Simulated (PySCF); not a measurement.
H2O, triplet, at the geometry of the source list (a higher spin typed on purpose: for a closed-shell molecule this is an excited state); DF-HF/def2-TZVPD run with PySCF.

The PySCF input:
```python
from pyscf import gto, scf
import numpy

mol = gto.Mole()
mol.atom = '''
    O     0.00700000    0.37900000   -0.00000000
    H    -0.77590000   -0.17530000   -0.00000000
    H     0.76890000   -0.20370000    0.00000000
'''
mol.basis = 'def2-tzvpd'
mol.spin = 2
mol.verbose = 4
mol.build()
print('smallest overlap eigenvalue', numpy.linalg.eigvalsh(mol.intor('int1e_ovlp'))[0])

mf = scf.UHF(mol)
mf = mf.density_fit(auxbasis='def2-universal-jkfit')
mf = scf.addons.remove_linear_dep_(mf, threshold=1e-4, lindep=1e-4)
mf.kernel()
mf.analyze()
```

The log (banner, timings and long lists left out):

```
PySCF version 2.14.0

[INPUT] verbose = 4
[INPUT] num. atoms = 3
[INPUT] num. electrons = 10
[INPUT] charge = 0
[INPUT] spin (= nelec alpha-beta = 2S) = 2
[INPUT] symmetry False subgroup None
[INPUT] Mole.unit = angstrom
[INPUT] Symbol           X                Y                Z      unit          X                Y                Z       unit  Magmom
[...]
nuclear repulsion = 9.16927409405408
number of shells = 24
number of NR pGTOs = 77
number of NR cGTOs = 58
basis = def2-tzvpd
ecp = {}
input.py:18: DeprecationWarning: remove_linear_dep_ is deprecated and will be removed in a future release. Linear dependency handling is now built into the SCF procedure by default. Linear dependency removal can be controlled using the following settings:
  pyscf.scf.hf.remove_overlap_zero_eigenvalue = True
  pyscf.scf.hf.overlap_zero_eigenvalue_threshold = 1e-6

  mf = scf.addons.remove_linear_dep_(mf, threshold=1e-4, lindep=1e-4)
smallest overlap eigenvalue 0.0019931698174775413

******** <class 'pyscf.df.df_jk.DFUHF'> ********
method = DFUHF
initial guess = minao
damping factor = 0
level_shift factor = 0
DIIS = <class 'pyscf.scf.diis.CDIIS'>
diis_start_cycle = 1
diis_space = 8
diis_damp = 0
SCF conv_tol = 1e-09
SCF conv_tol_grad = None
SCF max_cycles = 50
direct_scf = False
number electrons alpha = 6  beta = 4
Set gradient conv threshold to 3.16228e-05
******** <class 'pyscf.df.df.DF'> ********
auxbasis = def2-universal-jkfit
init E= -75.8797010886792

cycle= 1 E= -75.7881570358144  delta_E= 0.0915  |g|= 0.296  |ddm|= 13.2
cycle= 2 E= -75.8308841376866  delta_E= -0.0427  |g|= 0.131  |ddm|= 6.95
cycle= 3 E= -75.8362185670208  delta_E= -0.00533  |g|= 0.0281  |ddm|= 1.05
cycle= 4 E= -75.836956018913  delta_E= -0.000737  |g|= 0.00929  |ddm|= 0.86
cycle= 5 E= -75.8371013181796  delta_E= -0.000145  |g|= 0.00355  |ddm|=  0.3
cycle= 6 E= -75.8371317963617  delta_E= -3.05e-05  |g|= 0.00116  |ddm|= 0.0923
cycle= 7 E= -75.8371355088176  delta_E= -3.71e-06  |g|= 0.000299  |ddm|= 0.015
cycle= 8 E= -75.8371357369249  delta_E= -2.28e-07  |g|= 7.61e-05  |ddm|= 0.00416
cycle= 9 E= -75.8371357513439  delta_E= -1.44e-08  |g|= 2.53e-05  |ddm|= 0.00343
cycle= 10 E= -75.8371357529182  delta_E= -1.57e-09  |g|= 4.71e-06  |ddm|= 0.00184
cycle= 11 E= -75.8371357529606  delta_E= -4.24e-11  |g|= 1.32e-06  |ddm|= 0.000202
Extra cycle  E= -75.8371357529649  delta_E= -4.36e-12  |g|= 7.17e-07  |ddm|= 1.84e-05
converged SCF energy = -75.8371357529649  <S^2> = 2.0063118  2S+1 = 3.0042049
[...]
Total Energy =                         -75.837135752964926
[...]
spin_pop of  0 O 5s        0.08772
spin_pop of  0 O 6s        0.03173
spin_pop of  0 O 2px       0.01095
spin_pop of  0 O 2py       0.05017
spin_pop of  0 O 2pz       0.99379
spin_pop of  0 O 3px      -0.00020
spin_pop of  0 O 3py       0.00217
spin_pop of  0 O 3pz       0.00260
spin_pop of  0 O 4px      -0.00046
spin_pop of  0 O 4py       0.02854
spin_pop of  0 O 4pz       0.00016
spin_pop of  0 O 5px      -0.00001
spin_pop of  0 O 5py       0.00810
spin_pop of  0 O 5pz       0.00002
spin_pop of  0 O 3dxy      0.00021
spin_pop of  0 O 3dyz      0.00110
spin_pop of  0 O 3dz^2     0.00028
spin_pop of  0 O 3dxz      0.00000
spin_pop of  0 O 3dx2-y2    0.00054
spin_pop of  0 O 4dxy      0.00006
spin_pop of  0 O 4dyz      0.00015
spin_pop of  0 O 4dz^2     0.00075
spin_pop of  0 O 4dxz      0.00000
spin_pop of  0 O 4dx2-y2    0.00046
spin_pop of  0 O 5dxy     -0.00019
spin_pop of  0 O 5dyz      0.00003
spin_pop of  0 O 5dz^2     0.00028
spin_pop of  0 O 5dxz      0.00000
spin_pop of  0 O 5dx2-y2    0.00004
spin_pop of  0 O 4f-3      0.00118
spin_pop of  0 O 4f-2      0.00000
spin_pop of  0 O 4f-1      0.00010
spin_pop of  0 O 4f+0      0.00000
spin_pop of  0 O 4f+1     -0.00018
spin_pop of  0 O 4f+2      0.00001
spin_pop of  0 O 4f+3      0.00000
spin_pop of  1 H 1s        0.21091
spin_pop of  1 H 2s        0.05861
spin_pop of  1 H 3s        0.00489
spin_pop of  1 H 2px       0.00092
spin_pop of  1 H 2py       0.00416
spin_pop of  1 H 2pz       0.00001
spin_pop of  1 H 3px       0.00291
spin_pop of  1 H 3py       0.01101
spin_pop of  1 H 3pz       0.00106
spin_pop of  2 H 1s        0.21075
spin_pop of  2 H 2s        0.05858
spin_pop of  2 H 3s        0.00489
spin_pop of  2 H 2px       0.00077
spin_pop of  2 H 2py       0.00431
spin_pop of  2 H 2pz       0.00001
spin_pop of  2 H 3px       0.00248
spin_pop of  2 H 3py       0.01144
spin_pop of  2 H 3pz       0.00106
 ** Mulliken Spin Density (per atom)  **
spin density of  0 O =      1.41123
spin density of  1 H =      0.29449
spin density of  2 H =      0.29429
 ** Mulliken pop alpha/beta on meta-lowdin orthogonal AOs **
 ** Mulliken pop       alpha | beta **
In total             6.00000 | 4.00000
 ** Mulliken atomic charges   ( Nelec_alpha | Nelec_beta ) **
charge of  0O =     -0.29957  (     4.85540      3.44417 )
charge of  1H =      0.14971  (     0.57239      0.27790 )
charge of  2H =      0.14986  (     0.57221      0.27793 )
Dipole moment(X, Y, Z, Debye):  0.03162,  1.64860,  0.00000
```
